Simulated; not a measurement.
## Step by step: cohesive energy of Ta (bcc, Im-3m) (energy to part it into free atoms)

This concerns the cohesive energy of Ta (bcc, Im-3m) (energy to part it into free atoms). Reaction: Ta (bcc) → Ta (atom). The value is per atom of the solid.

An isolated Ta atom (quartet) in a box of 11 × 11 × 12 Å.

Method: PAW, neutral cells at 0 K with nuclei at rest, on structures from PBE. The program runs with its PAW set soft_1. Other levels take these structures. The lattices are those relaxed with PBE, so at other levels the solids can be strained, which adds to the spread. A dispersion term (D3(BJ), or D4 for r2SCAN) was computed beside these levels and is taken off wherever the name lacks it. The runs are scalar-relativistic, without spin-orbit coupling.

Total energies of the cells in eV, at zero smearing width. They compare only within one column; the weights balance every element.

```json
[
 {"cell": "Ta (bcc)", "atoms": "1", "weight": "−1", "PBE": "-9933.23296", "PBE+D3(BJ)": "-9933.88451"},
 {"cell": "Ta (atom)", "atoms": "1", "weight": "+1", "PBE": "-9925.10590", "PBE+D3(BJ)": "-9925.10757"}
]
```

PBE: − (-9933.23296) + (-9925.10590) = 8.127 eV; dividing by the one atom gives 8.13 eV/atom.

PBE+D3(BJ): − (-9933.88451) + (-9925.10757) = 8.777 eV; dividing by the one atom gives 8.78 eV/atom.
